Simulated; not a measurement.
## Molecular dynamics of C$_{4}$H$_{7}$Cl

Input file:

```yaml
crystal:
  periodic: [false, false, false]
  atoms:
    - { symbol: Cl, position_ang: [0.44411, -0.880423, -3.150227] }
    - { symbol: H, position_ang: [0.586829, -0.955066, -1.781611] }
    - { symbol: C, position_ang: [1.06482, -1.183004, -0.024774] }
    - { symbol: C, position_ang: [-0.058054, -0.53984, 0.385294] }
    - { symbol: C, position_ang: [-0.143684, 0.925098, 0.598657] }
    - { symbol: C, position_ang: [-1.277593, 1.547092, 0.972067] }
    - { symbol: H, position_ang: [2.01717, -0.649729, -0.137783] }
    - { symbol: H, position_ang: [1.09881, -2.275714, -0.111677] }
    - { symbol: H, position_ang: [-0.986538, -1.111633, 0.544305] }
    - { symbol: H, position_ang: [0.780964, 1.498342, 0.437682] }
    - { symbol: H, position_ang: [-2.210122, 0.992615, 1.138911] }
    - { symbol: H, position_ang: [-1.316613, 2.632262, 1.129256] }
magnetization:
  spin_polarized: true
basis:
  gaussian: { orbitals: STO-3G }
hamiltonian:
  xc: b3lyp
  dispersion: d4
md:
  timestep: 0.5
  n_steps: 114
  ensemble: nvt_nose_hoover
  temperature: 3000.0
  initial_velocities: maxwell_boltzmann
  seed: 573959
  masses: [{ species: H, mass: 3.016 }]
```

Run as:

```bash
$ dft run input.yaml --threads 1 --pin off --max-ram 2048MiB --backend cpu --events-out ev --progress --plain --runs-dir out
```

It starts from a relaxed structure.

Output, in part (step lines, the closing report, with atoms numbered from 0):

```
md step     0: t =     0.00 fs  T =  3000.0 K  F+E_penalty+E_count = -16595.08652328 eV  E_kin = 3.877800 eV  conserved = -16591.20872332 eV  (26 SCF iters)
[... lines left out ...]
Total energy: -16592.66890241 eV, -609.7693352486 hartree
Atom 0 at     0.456664    -0.866253    -3.118343 Å, force    -0.176559    -0.048285    -0.386349 eV/Å
Atom 1 at     0.383820    -1.213672    -1.796048 Å, force     0.189485     0.396337    -0.036874 eV/Å
Atom 2 at     1.097931    -1.200641    -0.160940 Å, force     1.788989    -2.391914    -0.712089 eV/Å
Atom 3 at     0.122879    -0.549583     0.525118 Å, force    -2.948408    -0.070744    -1.225864 eV/Å
Atom 4 at    -0.260718     0.971078     0.766755 Å, force     4.724143    -6.077389    -1.241779 eV/Å
Atom 5 at    -1.367265     1.593575     0.917467 Å, force    -1.234096     7.305376     0.128330 eV/Å
Atom 6 at     2.161837    -0.962481    -0.464750 Å, force    -1.166577     0.338205     0.651498 eV/Å
Atom 7 at     0.820990    -2.333510    -0.388096 Å, force     1.143080     2.455510     0.708682 eV/Å
Atom 8 at    -0.672371    -1.323225     0.339262 Å, force    -1.022431     1.531485     1.781968 eV/Å
Atom 9 at     0.626753     1.495691     0.591486 Å, force     1.970668     1.790397    -0.639326 eV/Å
Atom 10 at    -2.255666     1.204193     1.302235 Å, force    -2.498278    -1.014114     0.268261 eV/Å
Atom 11 at    -1.271654     2.838341     0.793660 Å, force    -0.770017    -4.214863     0.703541 eV/Å
Dipole moment:    -0.084562     0.020551     0.611838 e Å
```

The steps, from the saved trajectory:

```json
{"time (fs)": "0.0", "T (K)": "3000", "potential energy less start (eV)": "0.000", "conserved less start (meV/atom)": "0.00"}
{"time (fs)": "1.5", "T (K)": "2640", "potential energy less start (eV)": "0.470", "conserved less start (meV/atom)": "0.37"}
{"time (fs)": "3.0", "T (K)": "1932", "potential energy less start (eV)": "1.391", "conserved less start (meV/atom)": "0.87"}
{"time (fs)": "4.5", "T (K)": "1451", "potential energy less start (eV)": "2.014", "conserved less start (meV/atom)": "0.91"}
{"time (fs)": "6.0", "T (K)": "1294", "potential energy less start (eV)": "2.215", "conserved less start (meV/atom)": "0.78"}
{"time (fs)": "7.5", "T (K)": "1318", "potential energy less start (eV)": "2.187", "conserved less start (meV/atom)": "0.78"}
{"time (fs)": "9.0", "T (K)": "1476", "potential energy less start (eV)": "1.982", "conserved less start (meV/atom)": "0.66"}
{"time (fs)": "10.5", "T (K)": "1612", "potential energy less start (eV)": "1.806", "conserved less start (meV/atom)": "0.39"}
{"time (fs)": "12.0", "T (K)": "1475", "potential energy less start (eV)": "1.987", "conserved less start (meV/atom)": "0.47"}
{"time (fs)": "13.5", "T (K)": "1228", "potential energy less start (eV)": "2.311", "conserved less start (meV/atom)": "0.76"}
{"time (fs)": "15.0", "T (K)": "1131", "potential energy less start (eV)": "2.435", "conserved less start (meV/atom)": "0.35"}
{"time (fs)": "16.5", "T (K)": "893", "potential energy less start (eV)": "2.750", "conserved less start (meV/atom)": "0.68"}
{"time (fs)": "18.0", "T (K)": "825", "potential energy less start (eV)": "2.844", "conserved less start (meV/atom)": "0.98"}
{"time (fs)": "19.5", "T (K)": "1201", "potential energy less start (eV)": "2.357", "conserved less start (meV/atom)": "0.53"}
{"time (fs)": "21.0", "T (K)": "1536", "potential energy less start (eV)": "1.927", "conserved less start (meV/atom)": "0.34"}
{"time (fs)": "22.5", "T (K)": "1545", "potential energy less start (eV)": "1.923", "conserved less start (meV/atom)": "0.49"}
{"time (fs)": "24.0", "T (K)": "1353", "potential energy less start (eV)": "2.180", "conserved less start (meV/atom)": "0.64"}
{"time (fs)": "25.5", "T (K)": "1136", "potential energy less start (eV)": "2.468", "conserved less start (meV/atom)": "0.73"}
{"time (fs)": "27.0", "T (K)": "1025", "potential energy less start (eV)": "2.617", "conserved less start (meV/atom)": "0.81"}
{"time (fs)": "28.5", "T (K)": "1128", "potential energy less start (eV)": "2.491", "conserved less start (meV/atom)": "0.84"}
{"time (fs)": "30.0", "T (K)": "1467", "potential energy less start (eV)": "2.059", "conserved less start (meV/atom)": "0.67"}
{"time (fs)": "31.5", "T (K)": "1844", "potential energy less start (eV)": "1.579", "conserved less start (meV/atom)": "0.42"}
{"time (fs)": "33.0", "T (K)": "1989", "potential energy less start (eV)": "1.404", "conserved less start (meV/atom)": "0.42"}
{"time (fs)": "34.5", "T (K)": "1903", "potential energy less start (eV)": "1.532", "conserved less start (meV/atom)": "0.56"}
{"time (fs)": "36.0", "T (K)": "1710", "potential energy less start (eV)": "1.792", "conserved less start (meV/atom)": "0.50"}
{"time (fs)": "37.5", "T (K)": "1444", "potential energy less start (eV)": "2.152", "conserved less start (meV/atom)": "0.84"}
{"time (fs)": "39.0", "T (K)": "1446", "potential energy less start (eV)": "2.162", "conserved less start (meV/atom)": "0.89"}
{"time (fs)": "40.5", "T (K)": "1753", "potential energy less start (eV)": "1.773", "conserved less start (meV/atom)": "0.48"}
{"time (fs)": "42.0", "T (K)": "1945", "potential energy less start (eV)": "1.541", "conserved less start (meV/atom)": "0.51"}
{"time (fs)": "43.5", "T (K)": "2002", "potential energy less start (eV)": "1.486", "conserved less start (meV/atom)": "0.69"}
{"time (fs)": "45.0", "T (K)": "2051", "potential energy less start (eV)": "1.438", "conserved less start (meV/atom)": "0.45"}
{"time (fs)": "46.5", "T (K)": "1867", "potential energy less start (eV)": "1.694", "conserved less start (meV/atom)": "0.51"}
{"time (fs)": "48.0", "T (K)": "1503", "potential energy less start (eV)": "2.183", "conserved less start (meV/atom)": "0.82"}
{"time (fs)": "49.5", "T (K)": "1301", "potential energy less start (eV)": "2.459", "conserved less start (meV/atom)": "0.91"}
{"time (fs)": "51.0", "T (K)": "1381", "potential energy less start (eV)": "2.366", "conserved less start (meV/atom)": "0.71"}
{"time (fs)": "52.5", "T (K)": "1533", "potential energy less start (eV)": "2.183", "conserved less start (meV/atom)": "0.57"}
{"time (fs)": "54.0", "T (K)": "1586", "potential energy less start (eV)": "2.132", "conserved less start (meV/atom)": "0.63"}
{"time (fs)": "55.5", "T (K)": "1562", "potential energy less start (eV)": "2.180", "conserved less start (meV/atom)": "0.55"}
{"time (fs)": "57.0", "T (K)": "1390", "potential energy less start (eV)": "2.418", "conserved less start (meV/atom)": "0.49"}
```

The run went to its last step. The conserved energy stayed within 1 meV per atom of its start (net change 0.49 meV per atom), so the integration is sound. The mean temperature of the second half is 45 % below the set value. A run of 0.057 ps of so small a system gives no equilibrium averages. Limits of this set-up: minimal basis.

The same pairs are bonded in the first frame and the last. Pairs count as bonded within 1.25 times the sum of covalent radii (0.12 Å more for H–H).

Last frame:

```xyz
12
Properties=species:S:1:pos:R:3
Cl 0.457 -0.866 -3.118
H 0.384 -1.214 -1.796
C 1.098 -1.201 -0.161
C 0.123 -0.550 0.525
C -0.261 0.971 0.767
C -1.367 1.594 0.917
H 2.162 -0.963 -0.465
H 0.821 -2.333 -0.388
H -0.672 -1.323 0.339
H 0.627 1.496 0.592
H -2.256 1.204 1.302
H -1.272 2.838 0.794
```

Time of the run: 12 min on 1 thread of Intel(R) Xeon(R) Platinum 8259CL CPU @ 2.50GHz (Skylake/Cascade Lake), on a shared host, peak memory 0.16 GiB.
